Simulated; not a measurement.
Rock-salt VC, treated with r²SCAN+rVV10 (plane waves, PAW).

Input file:

Input:
```yaml
crystal:
  lattice:
    - [0.0, 2.0689968111, 2.0689968111]
    - [2.0689968111, 0.0, 2.0689968111]
    - [2.0689968111, 2.0689968111, 0.0]
  atoms:
    - { symbol: V, position: [0.0, 0.0, 0.0] }
    - { symbol: C, position: [0.5, 0.5, 0.5] }
basis:
  ecutwfc: 560
  ecutrho_ratio: 4
  xc_grid: 3
kpoints:
  mp_grid: { grid: [22, 22, 22] }
hamiltonian:
  xc: r2scan
  dispersion: rvv10
  pseudopotentials: { kind: paw }
scf:
  occupations: { method: fermi_dirac, width: 0.05 }
  convergence: { dr2_threshold: 0.0000000002 }
output:
  forces: true
  stress: true
  eigenvalues: true
```

Excerpt of the program's output:

```
Crystal: 2 atoms, lattice volume = 17.714 Å³
Basis set: ecut = 560 eV, 531 PW (Γ), exchange–correlation on 72×72×72 points (27 copies of the dense FFT grid, shifted against one another)
Bands: 13, of which v1, the nominal top of the filled ones, is band 9 counted from 1 (8 counted from 0)
Symmetry: 48 space group operations
Space group: Fm-3m (ITA 225), of the structure as read, at distance tolerance 2.6e-5 Å
k-points: 328 of 10648
Functional: x = r2scan, c = r2scan + rvv10(b = 11.95, C = 0.0093); τ floored in thin density (d = 2e-4 eV/Å³)
SCF iter   1: F=—  HF=-3168.898853 eV  |F-HF|=—  |Δ(HF+E_count)|=         —  Δρ=2.36e-2  dr2=9.30e-2  dr2_τ=1.64e-1
SCF iter   2: F=—  HF=-3168.959535 eV  |F-HF|=—  |Δ(HF+E_count)|=   6.07e-2  Δρ=8.05e-3  dr2=6.45e-3  dr2_τ=2.52e-3
  ...
SCF iter   8: F=—  HF=-3168.961014 eV  |F-HF|=—  |Δ(HF+E_count)|=   3.83e-9  Δρ=2.19e-6  dr2=9.76e-10  dr2_τ=5.93e-11
SCF iter   9: F=-3168.961014 eV  HF=-3168.961014 eV  |F-HF|=3.50e-11  |Δ(HF+E_count)|=  2.68e-11  Δρ=4.78e-7  dr2=4.81e-11  dr2_τ=7.29e-13
SCF 1 converged in 9 iterations: F = -3168.961014 eV  dr2 = 4.81e-11
SCF converged after 9 iterations
Free energy (F): -3168.961014 eV
Internal energy: -3168.952925 eV  (E = F + TS)
E sigma→0 (E₀):  -3168.956969 eV
Fermi energy:    17.750072 eV
--- Forces (eV/Å), atoms counted from 1 ---
  atom   1  V     -0.00000000     0.00000000    -0.00000000
  atom   2  C      0.00000000    -0.00000000     0.00000000
--- Stress (GPa, compression-positive) ---
        0.000009      -0.000000       0.000000
       -0.000000       0.000009       0.000000
       -0.000000       0.000000       0.000009
  P = ⅓ Tr σ = 0.0000 GPa (0.000 kbar)
```

The PAW data were made under PBE.
